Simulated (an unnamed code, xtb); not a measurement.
One start relaxed at several levels (xtb for GFN2-xTB, else the unnamed code in def2-TZVP; correlated levels with the program's default frozen cores; the unnamed code runs restricted): C4H6 (intended: SMILES CC1C=C1), H10 moved onto C1.

```xyz
10

C      0.1161    -0.6786     0.7875
C     -0.1198    -0.2125    -0.6471
C     -0.0734     1.1773    -0.8175
C     -1.3354     0.4556    -0.8443
H      1.2076    -0.7788     0.9634
H     -0.3023     0.0248     1.5427
H     -0.3560    -1.6732     0.9301
H      0.2427    -0.8144    -1.5059
H      0.4862     2.1038    -0.8813
H      0.1339     0.3960     0.4725
```
Charge 0, spin multiplicity 1.

MP2 started from a stationary point reached with PBE-D3(BJ)/def2-TZVP. Bonds are judged by distance (1.2 times the sum of covalent radii, 1.32 for bridging hydrogen, 1.5 where pieces are held stiffly; atoms across a flat four-ring of two O, N, S or halogen bridges, and doubly bridged s-block atoms, are not joined).

```json
[
 {"level": "GFN2-xTB", "first stationary point": "minimum", "lowering from it (kcal/mol)": "0.0", "final structure": "C[C@H]1[C]C1", "point group": "C1", "C–C bonds (Å)": "1.482 to 1.512", "C–H bonds (Å)": "1.080 to 1.089", "lowest mode (cm⁻¹)": "146", "rough cost (core-s, shared machine)": "-"},
 {"level": "PBE-D3(BJ)", "first stationary point": "minimum", "lowering from it (kcal/mol)": "0.0", "final structure": "C#CCC", "point group": "Cs", "C–C bonds (Å)": "1.212 to 1.537", "C–H bonds (Å)": "1.070 to 1.103", "lowest mode (cm⁻¹)": "193", "rough cost (core-s, shared machine)": "200"},
 {"level": "MP2", "first stationary point": "minimum", "lowering from it (kcal/mol)": "0.0", "final structure": "C#CCC", "point group": "Cs", "C–C bonds (Å)": "[?]", "C–H bonds (Å)": "[?]", "lowest mode (cm⁻¹)": "[?]", "rough cost (core-s, shared machine)": "500 (from a pre-relaxed start)"}
]
```

Question: Estimate the withheld MP2 entries.

Answer: 
- MP2, C–C bonds (Å): 1.215 to 1.530
- MP2, C–H bonds (Å): 1.064 to 1.093
- MP2, lowest mode (cm⁻¹): 195

GFN2-xTB: Another start of this set ends 54.2 kcal/mol lower at this level (C1[C@H]2C[C@@H]12; C2v).
GFN2-xTB: The multiplicity was held at 1; other spin states were not compared, and one may lie lower.
PBE-D3(BJ): The intended structure (SMILES CC1C=C1) lies 16.4 kcal/mol higher at this level.
MP2: The intended structure (SMILES CC1C=C1) lies 21.6 kcal/mol higher at this level.
